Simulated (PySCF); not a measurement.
# C4H6OS (SMILES C#CCS(C)=O): levels of theory compared

Wanted: a comparison of 6 runs (B3LYP/6-31G*, BLYP/6-31G*, M06-L/6-31G*, PBE/6-31G*, PBE0/6-31G*, wB97X/6-31G*) of C4H6OS. The job is set up through a Python script.

The calculation is run with PySCF 2.14.0.

2 further runs of the same task are left out: 2 set aside as unsound or not needed.

**1. Starting point**

The species is C4H6OS (12 atoms), meant as a singlet with charge 0. As SMILES, `C#CCS(C)=O`. Geometry: relaxed at PBE0-D4/def2-TZVP. This is a higher conformer, about 10 kJ/mol above the lowest found by a separate search.

Bond lengths: C1–C2 1.199 Å, C2–C3 1.441 Å, C3–S4 1.839 Å, S4–C5 1.800 Å, S4–O6 1.476 Å, C1–H7 1.064 Å, C3–H8 1.094 Å, C3–H9 1.094 Å, C5–H10 1.091 Å, C5–H11 1.091 Å, C5–H12 1.090 Å. Some angles: C1–C2–C3 178.5°, C2–C3–S4 110.6°, C3–S4–C5 94.8°, C3–S4–O6 107.1°, C5–S4–O6 106.6°, C2–C1–H7 179.5°, C2–C3–H8 111.6°, C2–C3–H9 111.4°, S4–C3–H8 106.1°, S4–C3–H9 107.4°.

**2. The energy at B3LYP/6-31G(d) (spherical functions) (run 1)**

calc.py reads:

```python
# C#CCS(C)=O
from pyscf import gto, dft

molecule = gto.M(
    atom='''
C      2.481210     4.006030    -3.443081
C      1.939426     2.184712    -2.208145
C      1.220574     0.021165    -0.718285
S     -2.045062     0.352623     0.422543
C     -2.117438    -2.683411     1.956244
O     -2.013503     2.268616     2.448896
H      2.973106     5.627037    -4.527406
H      2.402409    -0.167619     0.967918
H      1.314682    -1.722296    -1.825286
H     -1.984779    -4.190657     0.554635
H     -0.584114    -2.799062     3.330264
H     -3.930819    -2.793771     2.926619
''',
    basis='6-31g*',
    unit='bohr',
    verbose=4,
    max_memory=1860,
)

mf = dft.RKS(molecule)
mf.xc = 'b3lyp'
mf.conv_tol = 1e-10
mf.grids.level = 5
mf.kernel()
if not mf.converged:
    mf = mf.newton().run(mf.mo_coeff, mf.mo_occ)

e_final = mf.e_tot
print('E = %.10f Eh' % e_final)
```

Command:

```console
OMP_NUM_THREADS=1 python calc.py
```

What it wrote:

```text
PySCF version 2.14.0

[... 84 lines left out ...]
converged SCF energy = -629.310520495525
E = -629.3105204955 Eh
```

It took 76 s on 1 thread of Intel Xeon at 2.50GHz (Skylake/Cascade Lake), shared host; peak memory 0.53 GiB.

**3. A single-point energy at BLYP/6-31G(d) (spherical functions) (run 2)**

job.py reads:

```python
from pyscf import gto, dft

mol = gto.M(
    atom=[
    ('C', (1.313000, 2.119900, -1.822000)),
    ('C', (1.026300, 1.156100, -1.168500)),
    ('C', (0.645900, 0.011200, -0.380100)),
    ('S', (-1.082200, 0.186600, 0.223600)),
    ('C', (-1.120500, -1.420000, 1.035200)),
    ('O', (-1.065500, 1.200500, 1.295900)),
    ('H', (1.573300, 2.977700, -2.395800)),
    ('H', (1.271300, -0.088700, 0.512200)),
    ('H', (0.695700, -0.911400, -0.965900)),
    ('H', (-1.050300, -2.217600, 0.293500)),
    ('H', (-0.309100, -1.481200, 1.762300)),
    ('H', (-2.080100, -1.478400, 1.548700)),
],
    basis='6-31g*',
    max_memory=1860,
    spin=0,
    verbose=3,
)

ks = dft.RKS(mol)
ks.xc = 'blyp'
ks.conv_tol = 1e-10
ks.grids.level = 5
ks.kernel()
if not ks.converged:
    ks = ks.newton().run(ks.mo_coeff, ks.mo_occ)

energy = ks.e_tot
print('E = %.10f Eh' % energy)
```

Command:

```console
OMP_NUM_THREADS=1 python job.py
```

What it wrote:

```text
converged SCF energy = -629.198299633483
E = -629.1982996335 Eh
```

It took 87 s on 1 thread of Intel Xeon at 2.50GHz (Skylake/Cascade Lake), shared host; peak memory 0.53 GiB.

Runs 3 to 5 aren't shown in full; the table further down has their settings and results.

**4. The energy at wB97X/6-31G(d) (spherical functions) (run 6)**

input.py reads:

```python
from pyscf import gto, dft

mol = gto.M(
    atom='''
C      2.481210     4.006030    -3.443081
C      1.939426     2.184712    -2.208145
C      1.220574     0.021165    -0.718285
S     -2.045062     0.352623     0.422543
C     -2.117438    -2.683411     1.956244
O     -2.013503     2.268616     2.448896
H      2.973106     5.627037    -4.527406
H      2.402409    -0.167619     0.967918
H      1.314682    -1.722296    -1.825286
H     -1.984779    -4.190657     0.554635
H     -0.584114    -2.799062     3.330264
H     -3.930819    -2.793771     2.926619
''',
    basis='6-31g*',
    verbose=3,
    max_memory=1860,
    unit='bohr',
)

ks = dft.RKS(mol, xc='wb97x')
ks.conv_tol = 1e-10
ks.grids.level = 5
ks.kernel()
if not ks.converged:
    ks = ks.newton().run(ks.mo_coeff, ks.mo_occ)

e_final = ks.e_tot
print('Final energy', e_final)
```

Command:

```console
OMP_NUM_THREADS=1 python input.py
```

What it wrote:

```text
converged SCF energy = -629.227919100889
Final energy -629.227919100889
```

Wall time 2.1 min (1 thread of Intel Xeon at 2.50GHz (Skylake/Cascade Lake), shared host); peak memory 0.53 GiB.

**5. Overview of the runs**

```
run                               level  energy (Eh)  dipole moment (D)  HOMO energy (eV)  LUMO energy (eV)  wall time
  1  B3LYP/6-31G* (spherical functions)  -629.310520               3.64             -6.22              0.41       76 s
  2   BLYP/6-31G* (spherical functions)  -629.198300               3.42             -4.92             -0.18       87 s
  3  M06-L/6-31G* (spherical functions)  -629.263544               3.51             -5.40             -0.15      2 min
  4    PBE/6-31G* (spherical functions)  -628.836760               3.42             -5.09             -0.37       81 s
  5   PBE0/6-31G* (spherical functions)  -628.886279               3.68             -6.51              0.58       73 s
  6  wB97X/6-31G* (spherical functions)  -629.227919               3.77             -8.84              2.81    2.1 min
```

**6. Summary of results**

```
            quantity          value
 run 6: total energy  -629.22792 Eh
run 6: dipole moment         3.77 D
  run 6: HOMO energy       -8.84 eV
  run 6: LUMO energy        2.81 eV
run 6: HOMO–LUMO gap       11.65 eV
```

The dipole moment (its size) runs from 3.42 D (PBE/6-31G*) to 3.77 D (wB97X/6-31G*). The HOMO–LUMO gap runs from 4.72 eV (PBE/6-31G*) to 11.65 eV (wB97X/6-31G*). Totals of different functionals can't be ranked against each other. All runs together took 9.4 min, the longest 2.1 min.
